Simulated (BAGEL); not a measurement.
# C2H4S (thiirane): levels of theory compared

We compute a comparison of 4 runs (B3LYP/6-31G*, B3LYP/aug-cc-pVDZ, PBE0/aug-cc-pVDZ, RI-MP2/aug-cc-pVDZ) of C2H4S (thiirane). 

Program for the calculation: BAGEL 1.2.2.

## 1. Starting point

C2H4S has 7 atoms, charge 0, and is taken as a singlet. As SMILES, `C1CS1`. The shape is that of a PBE0-D4/def2-TZVP optimisation.

Bond lengths: C1–C2 1.478 Å, C1–S3 1.802 Å, C2–S3 1.802 Å, C1–H4 1.084 Å, C1–H5 1.084 Å, C2–H6 1.084 Å, C2–H7 1.084 Å. Some angles: C1–C2–S3 65.8°, C2–C1–S3 65.8°, C1–S3–C2 48.4°, C1–C2–H6 118.1°, C1–C2–H7 118.1°, S3–C2–H6 115.4°, S3–C2–H7 115.4°, C2–C1–H4 118.1°, C2–C1–H5 118.1°, S3–C1–H4 115.4°.

## 2. A single-point energy at B3LYP/6-31G(d) (density fitting with cc-pvqz-jkfit, spherical functions) (run 1)

The input, calc.json:

```json
{ "bagel": [

{
  "title": "molecule",
  "basis": "6-31gs.json",
  "df_basis": "cc-pvqz-jkfit",
  "angstrom": true,
  "geometry": [
    { "atom": "C", "xyz": [   -0.515770,    0.123480,   -0.520180 ] },
    { "atom": "C", "xyz": [    0.600760,   -0.036080,    0.435470 ] },
    { "atom": "S", "xyz": [   -0.898110,   -0.923600,    0.895080 ] },
    { "atom": "H", "xyz": [   -0.448740,   -0.388430,   -1.473330 ] },
    { "atom": "H", "xyz": [   -1.032050,    1.076250,   -0.547280 ] },
    { "atom": "H", "xyz": [    0.855300,    0.806520,    1.068140 ] },
    { "atom": "H", "xyz": [    1.438610,   -0.658150,    0.142080 ] }
  ]
},
{
  "title": "ks",
  "xc_func": "b3lyp",
  "charge": 0
},
{
  "title": "print",
  "file": "orbitals.molden",
  "orbitals": true
}

]}
```

The basis set 6-31G* is read from a file made from the Basis Set Exchange's data (not shown).

On the command line:

```
$ BAGEL_NUM_THREADS=1 BAGEL calc.json > calc.out
```

Output:

```text
* using 1 threads per process

  ===============================================================
  ===============================================================

  *** Geometry ***

  { "atom" : "C", "xyz" : [     -0.974664,      0.233343,     -0.982998 ] },
  { "atom" : "C", "xyz" : [      1.135272,     -0.068181,      0.822919 ] },
  { "atom" : "S", "xyz" : [     -1.697182,     -1.745351,      1.691456 ] },
  { "atom" : "H", "xyz" : [     -0.847996,     -0.734026,     -2.784190 ] },
  { "atom" : "H", "xyz" : [     -1.950292,      2.033818,     -1.034209 ] },
  { "atom" : "H", "xyz" : [      1.616283,      1.524102,      2.018492 ] },
  { "atom" : "H", "xyz" : [      2.718579,     -1.243723,      0.268492 ] },

  Number of auxiliary basis functions:      564

  Since a DF basis is specified, we compute 2- and 3-index integrals:
    o Being stored without compression. Storage requirement is 0.013 GB

  Number of basis functions:       54
  Number of electrons      :       32

    * METHOD: MOLECULE                             0.29

  *** Kohn-Sham DFT ***

    * Removing 12629 points whose weight is below 1.00e-10
    * Grid points: 91713

  === Nuclear Repulsion ===
   101.8150669852

       - DIIS with orbital gradients will be used.

  === KS iteration (b3lyp / 6-31gs.json) ===
      0       -447.26580572          0.19644922           0.20
      1       -460.30527216          0.17801821           0.19
      2       -434.86926620          0.20999867           0.19
      3       -471.48882525          0.10890019           0.19
      4       -475.75488812          0.06396232           0.19
      5       -476.76681008          0.00552056           0.19
      6       -476.77076732          0.00555142           0.19
      7       -476.77807758          0.00101471           0.19
      8       -476.77830720          0.00051100           0.19
      9       -476.77839407          0.00003119           0.19
     10       -476.77839431          0.00000556           0.19
     11       -476.77839432          0.00000306           0.19
     12       -476.77839432          0.00000022           0.19
     13       -476.77839432          0.00000006           0.19
     14       -476.77839432          0.00000002           0.19
     15       -476.77839432          0.00000002           0.19
     16       -476.77839432          0.00000000           0.19
    * SCF iteration converged.

    * Permanent dipole moment:
           (   -0.462909,    -0.476061,     0.461347) a.u.

    * METHOD: KS                                   3.59

    * METHOD: PRINT                                0.01

  ===============================================================
```

It took 4.2 s on 1 thread of Arm Neoverse V1, shared host; peak memory 0.26 GiB.

## 3. The energy at B3LYP/aug-cc-pVDZ (density fitting with cc-pvqz-jkfit) (run 2)

The input, input.json:

```json
{ "bagel" : [

{
  "title" : "molecule",
  "basis" : "aug-cc-pvdz.json",
  "df_basis" : "cc-pvqz-jkfit",
  "angstrom" : true,
  "geometry" : [
    { "atom" : "C", "xyz" : [      -0.515770,       0.123480,      -0.520180 ] },
    { "atom" : "C", "xyz" : [       0.600760,      -0.036080,       0.435470 ] },
    { "atom" : "S", "xyz" : [      -0.898110,      -0.923600,       0.895080 ] },
    { "atom" : "H", "xyz" : [      -0.448740,      -0.388430,      -1.473330 ] },
    { "atom" : "H", "xyz" : [      -1.032050,       1.076250,      -0.547280 ] },
    { "atom" : "H", "xyz" : [       0.855300,       0.806520,       1.068140 ] },
    { "atom" : "H", "xyz" : [       1.438610,      -0.658150,       0.142080 ] }
  ]
},

{ "title" : "ks", "xc_func" : "b3lyp" },

{ "title" : "print", "file" : "orbitals.molden", "orbitals" : true }

]}
```

The basis set aug-cc-pVDZ is read from a file made from the Basis Set Exchange's data (not shown).

On the command line:

```
$ BAGEL_NUM_THREADS=1 BAGEL input.json > input.out
```

Output:

```text
* using 1 threads per process

  ===============================================================
  ===============================================================

  *** Geometry ***

  { "atom" : "C", "xyz" : [     -0.974664,      0.233343,     -0.982998 ] },
  { "atom" : "C", "xyz" : [      1.135272,     -0.068181,      0.822919 ] },
  { "atom" : "S", "xyz" : [     -1.697182,     -1.745351,      1.691456 ] },
  { "atom" : "H", "xyz" : [     -0.847996,     -0.734026,     -2.784190 ] },
  { "atom" : "H", "xyz" : [     -1.950292,      2.033818,     -1.034209 ] },
  { "atom" : "H", "xyz" : [      1.616283,      1.524102,      2.018492 ] },
  { "atom" : "H", "xyz" : [      2.718579,     -1.243723,      0.268492 ] },

  Number of auxiliary basis functions:      564

  Since a DF basis is specified, we compute 2- and 3-index integrals:
    o Being stored without compression. Storage requirement is 0.054 GB

  Number of basis functions:      109
  Number of electrons      :       32

    * METHOD: MOLECULE                             0.36

  *** Kohn-Sham DFT ***

    * Removing 12629 points whose weight is below 1.00e-10
    * Grid points: 91713

  === Nuclear Repulsion ===
   101.8150669852

       - DIIS with orbital gradients will be used.

  === KS iteration (b3lyp / aug-cc-pvdz.json) ===
      0       -458.46170459          0.09568124           0.38
      1       -456.54800775          0.13143476           0.36
      2       -463.58549834          0.12070809           0.36
      3       -475.67023920          0.04552691           0.36
      4       -475.73295773          0.04485910           0.36
      5       -476.68380619          0.01711189           0.37
      6       -476.74717982          0.01097473           0.36
      7       -476.79992899          0.00394766           0.36
      8       -476.81231030          0.00029726           0.37
      9       -476.81237334          0.00010019           0.36
     10       -476.81237818          0.00002671           0.36
     11       -476.81237845          0.00000320           0.37
     12       -476.81237846          0.00000073           0.36
     13       -476.81237846          0.00000047           0.37
     14       -476.81237846          0.00000014           0.40
     15       -476.81237846          0.00000004           0.37
     16       -476.81237846          0.00000001           0.37
     17       -476.81237846          0.00000001           0.37
    * SCF iteration converged.

    * Permanent dipole moment:
           (   -0.431498,    -0.443772,     0.430042) a.u.

    * METHOD: KS                                   7.16

    * METHOD: PRINT                                0.03

  ===============================================================
```

It took 7.8 s on 1 thread of Arm Neoverse V1, shared host; peak memory 0.47 GiB.

Run 3 isn't shown in full; the table further down has it.

## 4. A single-point energy at RI-MP2/aug-cc-pVDZ (density fitting with cc-pvqz-jkfit) (run 4)

The input, input.json:

```json
{ "bagel": [

{
  "title": "molecule",
  "basis": "aug-cc-pvdz.json",
  "df_basis": "cc-pvqz-jkfit",
  "angstrom": true,
  "geometry": [
    { "atom": "C", "xyz": [      -0.515770,       0.123480,      -0.520180 ] },
    { "atom": "C", "xyz": [       0.600760,      -0.036080,       0.435470 ] },
    { "atom": "S", "xyz": [      -0.898110,      -0.923600,       0.895080 ] },
    { "atom": "H", "xyz": [      -0.448740,      -0.388430,      -1.473330 ] },
    { "atom": "H", "xyz": [      -1.032050,       1.076250,      -0.547280 ] },
    { "atom": "H", "xyz": [       0.855300,       0.806520,       1.068140 ] },
    { "atom": "H", "xyz": [       1.438610,      -0.658150,       0.142080 ] }
  ]
},

{
  "title": "hf"
},

{
  "title": "mp2",
  "ncore": 7
}

]}
```

The basis set aug-cc-pVDZ is read from a file made from the Basis Set Exchange's data (not shown).

On the command line:

```
$ BAGEL_NUM_THREADS=1 BAGEL input.json > input.out
```

Output:

```text
* using 1 threads per process

  ===============================================================
  ===============================================================

  *** Geometry ***

  { "atom" : "C", "xyz" : [     -0.974664,      0.233343,     -0.982998 ] },
  { "atom" : "C", "xyz" : [      1.135272,     -0.068181,      0.822919 ] },
  { "atom" : "S", "xyz" : [     -1.697182,     -1.745351,      1.691456 ] },
  { "atom" : "H", "xyz" : [     -0.847996,     -0.734026,     -2.784190 ] },
  { "atom" : "H", "xyz" : [     -1.950292,      2.033818,     -1.034209 ] },
  { "atom" : "H", "xyz" : [      1.616283,      1.524102,      2.018492 ] },
  { "atom" : "H", "xyz" : [      2.718579,     -1.243723,      0.268492 ] },

  Number of auxiliary basis functions:      564

  Since a DF basis is specified, we compute 2- and 3-index integrals:
    o Being stored without compression. Storage requirement is 0.054 GB

  Number of basis functions:      109
  Number of electrons      :       32

    * METHOD: MOLECULE                             0.36

  *** RHF ***

  === Nuclear Repulsion ===
   101.8150669852

      * DIIS with orbital gradients will be used.

  === RHF iteration (aug-cc-pvdz.json) ===
      0       -475.39735828          0.01823428           0.08
      1       -475.51545447          0.01331374           0.08
      2       -475.57550921          0.00153786           0.08
      3       -475.57707093          0.00024754           0.08
      4       -475.57711811          0.00010359           0.08
      5       -475.57712589          0.00002463           0.08
      6       -475.57712651          0.00000650           0.08
      7       -475.57712656          0.00000198           0.08
      8       -475.57712657          0.00000074           0.08
      9       -475.57712657          0.00000030           0.08
     10       -475.57712657          0.00000009           0.08
     11       -475.57712657          0.00000002           0.09
     12       -475.57712657          0.00000001           0.08
    * SCF iteration converged.

    * Permanent dipole moment:
           (   -0.494438,    -0.508469,     0.492769) a.u.

    * METHOD: HF                                   1.23

  *** RHF ***

  === Nuclear Repulsion ===
   101.8150669852

      * DIIS with orbital gradients will be used.

  === RHF iteration (aug-cc-pvdz.json) ===
      0       -475.57712657          0.00000000           0.08
    * SCF iteration converged.

    * Permanent dipole moment:
           (   -0.494438,    -0.508469,     0.492770) a.u.

  === DF-MP2 calculation ===

    * freezing 7 orbitals
    * 3-index integral transformation done
    * assembly done

      MP2 correlation energy:   -0.4314856190      0.05

      MP2 total energy:       -476.0086121870

    * METHOD: MP2                                  0.23

  ===============================================================
```

Wall time 2 s (1 thread of Arm Neoverse V1, shared host).

## 5. All runs side by side

```csv
run,level,frozen core orbitals,energy (Eh),dipole moment (D),HOMO energy (eV),LUMO energy (eV),wall time
1,"B3LYP/6-31G* (density fitting with cc-pvqz-jkfit, spherical functions)",–,-476.778394,2.06,-6.13,0.39,4.2 s
2,B3LYP/aug-cc-pVDZ (density fitting with cc-pvqz-jkfit),–,-476.812378,1.92,-6.34,-0.25,7.8 s
3,PBE0/aug-cc-pVDZ (density fitting with cc-pvqz-jkfit),–,-476.562426,1.96,-6.57,0.00,6.9 s
4,RI-MP2/aug-cc-pVDZ (density fitting with cc-pvqz-jkfit),7,-476.008612,–,–,–,2 s
```

## 6. What came out

```
                                          quantity          value
                               run 4: total energy  -476.00861 Eh
run 4: correlation energy (7 core orbitals frozen)     -431.5 mEh
```

What this shows: Over runs 1, 2, 3 the dipole moment (its size) runs from 1.92 D (B3LYP/aug-cc-pVDZ) to 2.06 D (B3LYP/6-31G*). Over runs 1, 2, 3 the HOMO–LUMO gap runs from 6.09 eV (B3LYP/aug-cc-pVDZ) to 6.57 eV (PBE0/aug-cc-pVDZ). Totals of different functionals can't be ranked against each other. All runs together took 21 s, the longest 7.8 s.
